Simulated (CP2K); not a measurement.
# C2H6Al (SMILES C[CH2][AlH]) at MNDOD

Aim: the energy difference between two shapes of C2H6Al at MNDOD, from 2 runs. 

Program for the calculation: CP2K 2026.2.

1 further run of the same task is left out (set aside as unsound or not needed).

## (1) Starting point

C2H6Al has 9 atoms, charge 0, and is taken as a doublet. SMILES: `C[CH2][AlH]`. The shape comes from GFN2-xTB, which is rough for such elements, and wasn't checked as a minimum. This is one conformer, not always the lowest.

Bond lengths: C1–C2 1.536 Å, C2–Al3 2.027 Å, C1–H4 1.089 Å, C1–H5 1.091 Å, C1–H6 1.090 Å, C2–H7 1.102 Å, C2–H8 1.102 Å, Al3–H9 1.592 Å. Some angles: C1–C2–Al3 111.7°, C1–C2–H7 108.8°, C1–C2–H8 108.8°, Al3–C2–H7 110.9°, Al3–C2–H8 111.2°, C2–C1–H4 110.6°, C2–C1–H5 111.5°, C2–C1–H6 110.6°, C2–Al3–H9 119.0°, H7–C2–H8 105.1°.

## (2) Energy and gradient at MNDOD

molecule.inp reads:

```
&GLOBAL
   PROJECT_NAME molecule
   RUN_TYPE ENERGY_FORCE
   PRINT_LEVEL MEDIUM
&END GLOBAL

&FORCE_EVAL
   METHOD Quickstep
   &DFT
      MULTIPLICITY 2
      UKS T
      &QS
         METHOD MNDOD
         EPS_DEFAULT 1.0E-10
         &SE
            &COULOMB
               CUTOFF [angstrom] 50
               RC_RANGE [angstrom] 0
            &END COULOMB
            &EXCHANGE
               CUTOFF [angstrom] 50
               RC_RANGE [angstrom] 0
            &END EXCHANGE
         &END SE
      &END QS
      &POISSON
         PERIODIC NONE
         POISSON_SOLVER ANALYTIC
      &END POISSON
      &SCF
         SCF_GUESS ATOMIC
         EPS_SCF 1.0E-07
         MAX_SCF 100
         ADDED_MOS 4
         &DIAGONALIZATION
            ALGORITHM STANDARD
         &END DIAGONALIZATION
         &MIXING
            METHOD DIRECT_P_MIXING
            ALPHA 0.4
         &END MIXING
      &END SCF
      &PRINT
         &MOMENTS
            PERIODIC F
            REFERENCE COM
            MAX_MOMENT 1
         &END MOMENTS
         &MO ON
            ENERGIES T
            OCCUPATION_NUMBERS T
            NDIGITS 6
            &EACH
               QS_SCF 0
            &END EACH
            ADD_LAST NUMERIC
         &END MO
         &HIRSHFELD OFF
         &END HIRSHFELD
      &END PRINT
   &END DFT
   &SUBSYS
      &CELL
         ABC 19.1 18.6 20.1
         PERIODIC NONE
      &END CELL
      &COORD
         UNIT bohr
         C     -0.9294051     1.1570415    -1.0446406
         C      1.2472948    -0.6915264    -0.5228872
         Al     1.0473429    -2.1578972     3.0095400
         H     -2.7465279     0.2134257    -0.8305346
         H     -0.8224466     1.9294293    -2.9531317
         H     -0.8831824     2.7238134     0.2911123
         H      1.2068736    -2.1994900    -1.9575862
         H      3.0553092     0.2957610    -0.8258481
         H     -1.1752396    -1.2705385     4.8339950
      &END COORD
      &TOPOLOGY
         &CENTER_COORDINATES
         &END CENTER_COORDINATES
      &END TOPOLOGY
   &END SUBSYS
   &PRINT
      &FORCES ON
      &END FORCES
   &END PRINT
&END FORCE_EVAL
```

Started as:

```bash
OMP_NUM_THREADS=1 cp2k.psmp -i molecule.inp -o molecule.out
```

Log:

```text
CP2K| version string:                                       CP2K version 2026.2
[...]
 GLOBAL| Method name                                                        CP2K
[...]
 GLOBAL| Run type                                                   ENERGY_FORCE
[...]
                             - Atoms:                                          9
[...]
                             - Spherical basis functions:                     23
[...]
 Number of electrons:                                                          9
[...]
     1 P_Mix/Diag. 0.40E+00    0.0     0.48231940        -9.1764314072 -9.18E+00
[...]
    39 DIIS/Diag.  0.61E-07    0.0     0.00000010       -14.3051491456 -2.84E-14
  *** SCF run converged in    39 steps ***
  Core-core repulsion energy [eV]:                            771.74019684346274
  Core Hamiltonian energy [eV]:                              -571.21581424252486
  Two-electron integral energy [eV]:                        -1179.57457425657640
  Electronic energy [eV]:                                   -1161.00310137081306
  Total energy [eV]:                                         -389.26290452735032
  Atomic reference energy [eV]:                               389.72275554599463
  Heat of formation [kcal/mol]:                                10.60441725117976
[...]
 SE_DIPOLE| Moment [Debye]         -1.05439596       0.68755567       0.28522295
 SE_DIPOLE| Derivative [a.u.]       0.00000000       0.00000000       0.00000000
 ENERGY| Total FORCE_EVAL ( QS ) energy [hartree]            -14.305149145641927
 FORCES| Atomic forces [hartree/bohr]
 FORCES|   Atom     x               y               z               |f|
 FORCES|      1  1.42225445E-02 -1.41374652E-02  8.74638587E-03   2.18780246E-02
 FORCES|      2 -9.46637365E-03 -5.45340679E-03  2.72131614E-02   2.93241885E-02
 FORCES|      3 -2.75215278E-02  2.50869706E-02 -7.86598898E-03   3.80613238E-02
 FORCES|      4 -1.86062191E-02 -7.93981283E-03 -3.36574122E-05   2.02295118E-02
 FORCES|      5  6.18781609E-04  6.08207282E-03 -1.45505270E-02   1.57826594E-02
 FORCES|      6 -1.39962069E-04  1.66522758E-02  1.08454690E-02   1.98731497E-02
 FORCES|      7 -4.35939209E-04 -1.35439154E-02 -6.07921188E-03   1.48520875E-02
 FORCES|      8  1.33930402E-02  5.28679810E-03  2.71501364E-03   1.46524762E-02
 FORCES|      9  2.79356554E-02 -1.20335173E-02 -2.09906446E-02   3.69569147E-02
 FORCES| Sum     2.08166817E-16 -3.67761377E-16  2.60208521E-16
 FORCES| Total atomic force                                       4.96276464E-16
[...]
```

Run time: 0.28 s. Hardware: 1 thread of Arm Neoverse V2, shared host.

## (3) The distorted shape, same level

job.inp reads:

```
&GLOBAL
 PROJECT job
 RUN_TYPE ENERGY_FORCE
 PRINT_LEVEL MEDIUM
&END

&FORCE_EVAL
 METHOD Quickstep
 &DFT
  MULTIPLICITY 2
  UKS T
  &QS
   METHOD MNDOD
   EPS_DEFAULT 1.0E-10
   &SE
    &COULOMB
     CUTOFF [angstrom] 50
     RC_RANGE [angstrom] 0
    &END
    &EXCHANGE
     CUTOFF [angstrom] 50
     RC_RANGE [angstrom] 0
    &END
   &END
  &END
  &POISSON
   PERIODIC NONE
   POISSON_SOLVER ANALYTIC
  &END
  &SCF
   SCF_GUESS ATOMIC
   EPS_SCF 1.0E-07
   MAX_SCF 100
   ADDED_MOS 4
   &DIAGONALIZATION
    ALGORITHM STANDARD
   &END
   &MIXING
    METHOD DIRECT_P_MIXING
    ALPHA 0.4
   &END
  &END
  &PRINT
   &MOMENTS
    PERIODIC F
    REFERENCE COM
    MAX_MOMENT 1
   &END
   &MO ON
    ENERGIES T
    OCCUPATION_NUMBERS T
    NDIGITS 6
    &EACH
     QS_SCF 0
    &END
    ADD_LAST NUMERIC
   &END
   &HIRSHFELD OFF
   &END
  &END
 &END
 &SUBSYS
  &CELL
   ABC 19.2 18.5 20.1
   PERIODIC NONE
  &END
  &COORD
   UNIT bohr
   C     -0.6591384     1.1147702    -1.2434851
   C      1.4037018    -0.8527729    -0.2853789
   Al     1.0579235    -2.1605258     2.9739508
   H     -2.7577321     0.1365629    -0.8854916
   H     -0.7924793     2.0014241    -3.1132652
   H     -0.7759121     2.5619811     0.2989755
   H      1.1217263    -2.0502640    -1.8371728
   H      3.2243830     0.3785745    -0.7692584
   H     -0.9145934    -1.2012592     4.7053066
  &END
  &TOPOLOGY
   &CENTER_COORDINATES
   &END
  &END
 &END
 &PRINT
  &FORCES ON
  &END
 &END
&END
```

Started as:

```bash
OMP_NUM_THREADS=1 cp2k.psmp job.inp > job.out
```

Log:

```text
CP2K| version string:                                       CP2K version 2026.2
[...]
 GLOBAL| Method name                                                        CP2K
[...]
 GLOBAL| Run type                                                   ENERGY_FORCE
[...]
                             - Atoms:                                          9
[...]
                             - Spherical basis functions:                     23
[...]
 Number of electrons:                                                          9
[...]
     1 P_Mix/Diag. 0.40E+00    0.0     0.38808641        -9.2141569714 -9.21E+00
[...]
    27 DIIS/Diag.  0.38E-07    0.0     0.00000007       -14.2741451037 -4.97E-14
  *** SCF run converged in    27 steps ***
  Core-core repulsion energy [eV]:                            770.54887385347899
  Core Hamiltonian energy [eV]:                              -569.81506431176388
  Two-electron integral energy [eV]:                        -1178.30610236534994
  Electronic energy [eV]:                                   -1158.96811549443896
  Total energy [eV]:                                         -388.41924164095985
  Atomic reference energy [eV]:                               389.72275554599463
  Heat of formation [kcal/mol]:                                30.05974713822802
[...]
 SE_DIPOLE| Moment [Debye]         -1.00407356       0.51759275       0.66671834
 SE_DIPOLE| Derivative [a.u.]       0.00000000       0.00000000       0.00000000
 ENERGY| Total FORCE_EVAL ( QS ) energy [hartree]            -14.274145103699858
 FORCES| Atomic forces [hartree/bohr]
 FORCES|   Atom     x               y               z               |f|
 FORCES|      1 -7.53684005E-02 -2.95163396E-02  7.87391316E-02   1.12922367E-01
 FORCES|      2  8.94516204E-03  9.83834578E-02 -3.90859899E-02   1.06240460E-01
 FORCES|      3 -1.19287264E-02  5.58990318E-03  1.64162593E-02   2.10483989E-02
 FORCES|      4  5.42054895E-02  2.11368152E-02 -1.82375235E-02   6.09721847E-02
 FORCES|      5  1.67511989E-02 -8.34172697E-03 -1.39963329E-03   1.87655548E-02
 FORCES|      6  3.52118524E-03  1.05232268E-02 -1.19311172E-02   1.62938211E-02
 FORCES|      7  1.21497889E-02 -6.00956470E-02 -3.77735772E-02   7.20135216E-02
 FORCES|      8 -1.81563052E-02 -3.14701096E-02  1.88401802E-02   4.09264170E-02
 FORCES|      9  9.88060738E-03 -6.20957977E-03 -5.56772998E-03   1.29300000E-02
 FORCES| Sum     1.11022302E-16  9.71445147E-17  1.66533454E-16
 FORCES| Total atomic force                                       2.22477863E-16
[...]
```

It took 0.26 s on 1 thread of Arm Neoverse V2, shared host.

## (4) Outcome

At MNDOD:

```
                                                  quantity          value
                                 first shape: total energy   -14.30515 Eh
                                first shape: dipole moment         1.29 D
           first shape: HOMO energy (highest over α and β)       -8.02 eV
            first shape: LUMO energy (lowest over α and β)        0.01 eV
    first shape: heat of formation at this unrelaxed shape  10.6 kcal/mol
                     first shape: largest force on an atom     1.957 eV/Å
                             distorted shape: total energy   -14.27415 Eh
                            distorted shape: dipole moment         1.31 D
       distorted shape: HOMO energy (highest over α and β)       -7.86 eV
        distorted shape: LUMO energy (lowest over α and β)        0.11 eV
distorted shape: heat of formation at this unrelaxed shape  30.1 kcal/mol
                 distorted shape: largest force on an atom     5.807 eV/Å
                    energy change with the atoms displaced       0.844 eV
```

With the atoms displaced the energy rises by 0.84 eV (19.5 kcal/mol). The first shape isn't relaxed at this level, so the change isn't measured from a minimum. The largest force (first shape) is 1.96 eV/Å: the shape isn't a stationary point for this species at this level.
